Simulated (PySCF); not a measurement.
How PBE and PBE0 compare on the HOMO–LUMO gap of the Kohn–Sham levels of organic and small non-metal molecules.

Values in eV, from PySCF. Where two bases are given, the first is that of PBE. PBE0 is a level with its own limits.

```csv
system,basis,PBE,PBE0,PBE − PBE0
hexafluorobenzene singlet,def2-TZVP,4.69,6.93,-2.24
iodoethane singlet,def2-TZVP,4.36,6.43,-2.07
F[C]F singlet,def2-TZVP,3.64,6.54,-2.90
TTF singlet,def2-TZVP,1.98,3.83,-1.85
chloromethane singlet,def2-TZVP,6.72,9.24,-2.52
vinylene carbonate singlet,def2-TZVP,5.02,7.25,-2.23
C=Cc1ccc(OC)cc1 singlet,def2-SVP,3.52,5.32,-1.80
Fc1ccc(F)s1 singlet,def2-TZVP,4.09,6.09,-1.99
CC(C)CO singlet,def2-TZVP,6.24,8.70,-2.46
C=CCCC(F)(F)F singlet,def2-TZVP,5.69,7.88,-2.19
```

The mean difference from PBE0 is -2.22 eV (median -2.21) and the mean absolute one 2.22 eV (median 2.21); PBE lies above in 0 and below in 10 of 10 cases. It is closest for C=Cc1ccc(OC)cc1 singlet (-1.80), TTF singlet (-1.85), Fc1ccc(F)s1 singlet (-1.99) and furthest off for F[C]F singlet (-2.90), chloromethane singlet (-2.52), CC(C)CO singlet (-2.46).
